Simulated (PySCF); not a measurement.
An unknown gives this computed stick spectrum. The calculation used PySCF 2.14.0, density-fitted response routines, TDDFT PBE0/def2-SVPD, vertical, gas phase, core orbitals frozen in the response. Geometries: GFN2-xTB, one conformer each.

```tsv
state	ν̃ (cm⁻¹)	f	main configurations (H = HOMO, L = LUMO)
S1	44290	0.0064	H-1→L (95%)
S2	45380	0.325	H→L (86%)
S3	49310	0.0011	H→L+1 (67%), H→L+2 (25%)
S4	54790	0.0032	H→L+2 (59%), H→L+1 (28%)
S5	58670	0.043	H→L+3 (87%)
S6	59790	0.161	H→L+4 (35%), H-2→L (33%), H-1→L+1 (9%)
```

Triplets computed (Tamm–Dancoff): 3.44, 5.11 eV.

Question: Which structure fits? All have the formula C6H8.
A. `C(/CC)=C/C#C`
B. `C[C@@H]1[C@@H](C1)C#C`
C. `CC#CC1CC1`
D. `C=C=C=C(C)C`

Answer: A. Its S1 lies at 5.49 eV; the nearest of the others has S1 at 6.22 eV. S1 is HOMO-1→LUMO (95%). Löwdin shares by element: HOMO carbon 86% or more; LUMO carbon 79% or more (atoms not listed hold the other 21%). At the same level the other candidates give, for their lowest levels:
- `C=C=C=C(C)C`: 4.32 eV (f 0.000); 5.23 eV (f 0.584); 5.68 eV (f 0.000); 6.04 eV (f 0.007); 6.74 eV (f 0.005); T1 2.68 eV; HOMO -6.45, LUMO -1.15 eV
- `C#C[C@@H]1C[C@@H]1C`: 6.27 eV (f 0.001); 6.68 eV (f 0.016); 6.84 eV (f 0.003); 7.10 eV (f 0.025); 7.43 eV (f 0.053); T1 5.27 eV; HOMO -7.20, LUMO 0.71 eV
- `CC#CC1CC1`: 6.22 eV (f 0.002); 6.46 eV (f 0.007); 6.63 eV (f 0.010); 6.80 eV (f 0.001); 6.84 eV (f 0.017); T1 5.31 eV; HOMO -6.76, LUMO 0.81 eV

The values belong to the conformer `[CH:1]#[C:2]/[CH:3]=[CH:4]\[CH2:5][CH3:6]`: C3–C4–C5–C6 122°.

Cost: 4 timed runs behind this (TDDFT PBE0/def2-SVPD; inputs of 14 atoms) needed 18 to 34 s of wall time each, on one thread of Arm Neoverse N1 or Intel Xeon at 2.6 GHz (where recorded). Some hosts were shared with other jobs, which can slow a run.
